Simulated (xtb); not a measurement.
xtb input:

```bash
xtb mol.xyz --gfn 2 --ohess tight --chrg 1 --uhf 0
```
mol.xyz:
```
4

C      0.00790331    -0.00082622     0.00740064
H     -0.00787061     1.08749026    -0.03154644
H      0.95807709    -0.52974303    -0.02487934
H     -0.91700773    -0.53022037     0.02174897
```

**Question.** Which total energy does the run end on?

**Answer.** -3.01936 Eh (GFN2-xTB).
